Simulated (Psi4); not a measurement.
# SOF2 (thionyl fluoride): BHLYP/aug-cc-pVDZ

What is the vertical singlet–triplet gap of SOF2 (thionyl fluoride) at BHLYP/aug-cc-pVDZ? 

The results are computed with Psi4 1.11.

2 further runs of the same task are left out: 2 set aside as unsound or not needed.

## 1. The structure to begin with

SOF2: 4 atoms, total charge 0, spin state singlet. As SMILES, `O=S(F)F`. The coordinates come from a PBE0-D4/def2-TZVP relaxation.

Bond lengths: O1–S2 1.419 Å, S2–F3 1.588 Å, S2–F4 1.588 Å. Angles: O1–S2–F3 106.5°, O1–S2–F4 106.4°, F3–S2–F4 93.0°.

## 2. Energy and gradient at BHLYP/aug-cc-pVDZ

f2os.xyz

```xyz
4
F2OS
O      0.932400     0.066600    -1.017800
S     -0.151300    -0.426200    -0.245700
F     -1.124400     0.804200     0.000400
F      0.343300    -0.444600     1.263100
```

job.py

```python
import psi4

psi4.set_memory('1600 MB')
psi4.set_num_threads(1)
psi4.set_output_file('f2os.out', False)

with open('f2os.xyz') as f:
    atoms = ''.join(f.readlines()[2:])
geom = psi4.geometry('0 1\n' + atoms + 'symmetry c1\nno_reorient\nno_com')

psi4.set_options({
    'basis': 'aug-cc-pVDZ',
    'reference': 'rks',
    'puream': True,
    'e_convergence': 1e-09,
    'd_convergence': 1e-08,
    'scf_type': 'pk',
    'dft_radial_points': 99,
    'dft_spherical_points': 590,
})

E = psi4.gradient("BHHLYP", molecule=geom)
print('gradient / Eh bohr^-1')
print(E.np.round(6))
```

Command:

```sh
$ python job.py
```

f2os.out:

```text
[...]
  Running in c1 symmetry.
[...]
  Nuclear repulsion =  193.929517133174812
[...]
  Multiplicity = 1
[...]
  Nalpha       = 21
  Nbeta        = 21
[...]
    Number of basis functions: 96
[...]
   @RKS iter   1:  -672.78517758882742    1.64639e-01   7.42972e-03 ADIIS/DIIS
[...]
   @RKS iter  12:  -672.97318605378302   -1.93268e-12   8.14159e-09 DIIS
[...]
    Orbital Energies [Eh]
    ---------------------
    Doubly Occupied:
       1A    -90.351916     2A    -25.392027     3A    -25.392012
       4A    -19.753832     5A     -8.594462     6A     -6.452141
       7A     -6.451782     8A     -6.444583     9A     -1.478004
      10A     -1.417580    11A     -1.262669    12A     -0.846908
      13A     -0.700950    14A     -0.666464    15A     -0.640047
      16A     -0.588353    17A     -0.584598    18A     -0.556233
      19A     -0.502804    20A     -0.466627    21A     -0.412896
[...]
  @RKS Final Energy:  -672.97318605378302
   => Energetics <=
    Nuclear Repulsion Energy =            193.9295171331748122
    One-Electron Energy =               -1315.4865768356528406
    Two-Electron Energy =                 477.0336326235782280
    DFT Exchange-Correlation Energy =     -28.4497589748831885
    Empirical Dispersion Energy =           0.0000000000000000
    VV10 Nonlocal Energy =                  0.0000000000000000
    Total Energy =                       -672.9731860537829107
[...]
 Multipole Moments:
 ------------------------------------------------------------------------------------
     Multipole            Electronic (a.u.)      Nuclear  (a.u.)        Total (a.u.)
 ------------------------------------------------------------------------------------
 L = 1.  Multiply by 2.5417464519 to convert [e a0] to [Debye]
 Dipole X            :          3.2769844           -3.7633896           -0.4864052
 Dipole Y            :          5.1939307           -5.7636647           -0.5697340
 Dipole Z            :          1.3284793           -1.3267767            0.0017026
 Magnitude           :                                                    0.7491260
[...]
  -Total Gradient:
     Atom            X                  Y                   Z
    ------   -----------------  -----------------  -----------------
       1       -0.026856717334    -0.012699756644     0.018668354373
       2        0.020167043173     0.031776881481     0.007954760984
       3        0.013718572100    -0.018357319421    -0.004371409125
       4       -0.007028225534    -0.000689977116    -0.022222088903
[...]
```

On the terminal:

```text
gradient / Eh bohr^-1
[[-0.026857 -0.0127    0.018668]
 [ 0.020167  0.031777  0.007955]
 [ 0.013719 -0.018357 -0.004371]
 [-0.007028 -0.00069  -0.022222]]
```

Wall time 28 s (1 thread of Intel Xeon Platinum 8375C at 2.90GHz (Ice Lake), shared host); peak memory 0.76 GiB.

## 3. The triplet, same level

job.dat

```
memory 1600 mb

molecule system {
  0 3
  O      0.932400     0.066600    -1.017800
  S     -0.151300    -0.426200    -0.245700
  F     -1.124400     0.804200     0.000400
  F      0.343300    -0.444600     1.263100
  symmetry c1
  no_reorient
  no_com
}

set {
  basis aug-cc-pVDZ
  reference uks
  puream true
  e_convergence 1e-09
  d_convergence 1e-08
  scf_type pk
  dft_radial_points 99
  dft_spherical_points 590
  maxiter 200
}

energy_value, wavefunction = gradient("bhhlyp", return_wfn=True)
oeprop(wavefunction, "QUADRUPOLE", "LOWDIN_CHARGES", "MAYER_INDICES", title="BHHLYP")
print_variables()
```

Command:

```sh
$ psi4 -n 1 job.dat job.out
```

job.out:

```text
[...]
  Running in c1 symmetry.
[...]
  Nuclear repulsion =  193.929517133174812
[...]
  Multiplicity = 3
[...]
  Nalpha       = 22
  Nbeta        = 20
[...]
    Number of basis functions: 96
[...]
   @UKS iter   1:  -672.58166744587834    3.68149e-01   7.05051e-03 ADIIS/DIIS
[...]
   @UKS iter  17:  -672.77028579109196    0.00000e+00   3.18900e-09 DIIS
[...]
   @S^2 Observed:                2.022823419E+00
[...]
    Orbital Energies [Eh]
    ---------------------
    Alpha Occupied:
       1A    -90.321819     2A    -25.392231     3A    -25.392211
       4A    -19.814010     5A     -8.570920     6A     -6.429550
       7A     -6.429217     8A     -6.424838     9A     -1.486290
      10A     -1.425546    11A     -1.313874    12A     -0.871952
      13A     -0.722998    14A     -0.689577    15A     -0.663270
      16A     -0.612061    17A     -0.593445    18A     -0.556865
      19A     -0.542390    20A     -0.524138    21A     -0.483075
      22A     -0.202311
    Alpha Virtual:
      23A      0.012001    24A      0.042322    25A      0.044610
[...]
  @UKS Final Energy:  -672.77028579109196
   => Energetics <=
    Nuclear Repulsion Energy =            193.9295171331748122
    One-Electron Energy =               -1315.3259517030892312
    Two-Electron Energy =                 477.0802706506825643
    DFT Exchange-Correlation Energy =     -28.4541218718601883
    Empirical Dispersion Energy =           0.0000000000000000
    VV10 Nonlocal Energy =                  0.0000000000000000
    Total Energy =                       -672.7702857910919647
[...]
  -Total Gradient:
     Atom            X                  Y                   Z
    ------   -----------------  -----------------  -----------------
       1       -0.102904165122    -0.048397890526     0.071714533680
       2        0.074869508524     0.126690708492     0.038336275535
       3        0.031917517402    -0.054353339951    -0.039610323869
       4       -0.003881287637    -0.023909381144    -0.070411663701
[...]
 Multipole Moments:
 ------------------------------------------------------------------------------------
     Multipole            Electronic (a.u.)      Nuclear  (a.u.)        Total (a.u.)
 ------------------------------------------------------------------------------------
 L = 1.  Multiply by 2.5417464519 to convert [e a0] to [Debye]
 Dipole X            :          3.5414676           -3.7633896           -0.2219220
 Dipole Y            :          5.4727976           -5.7636647           -0.2908671
 Dipole Z            :          1.2969864           -1.3267767           -0.0297903
 Magnitude           :                                                    0.3670702
 L = 2.  Multiply by 1.3450342976 to convert [e a0^2] to [Debye ang]
 Quadrupole XX       :        -91.9403046           70.5656601          -21.3746445
 Quadrupole XY       :         29.6906147          -28.5090078            1.1816069
[...]
```

Wall time 42 s (1 thread of Intel Xeon Platinum 8375C at 2.90GHz (Ice Lake), shared host); peak memory 0.75 GiB.

## 4. Outcome

Level: BHLYP/aug-cc-pVDZ.

| quantity | value |
| --- | --- |
| singlet: total energy | -672.97319 Eh |
| singlet: dipole moment | 1.90 D |
| singlet: HOMO energy | -11.24 eV |
| singlet: LUMO energy | -0.36 eV |
| singlet: HOMO–LUMO gap | 10.88 eV |
| singlet: largest force on an atom | 1.978 eV/Å |
| triplet: total energy | -672.77029 Eh |
| triplet: dipole moment | 0.93 D |
| triplet: HOMO energy (highest over α and β) | -5.51 eV |
| triplet: ⟨S²⟩ | 2.023 |
| triplet: largest force on an atom | 7.820 eV/Å |
| vertical energy of the triplet above the singlet | 5.521 eV |

In words: At this shape the triplet lies 5.52 eV (127 kcal/mol) above the singlet. The largest force (singlet) is 1.98 eV/Å: the shape isn't a stationary point for this species at this level.
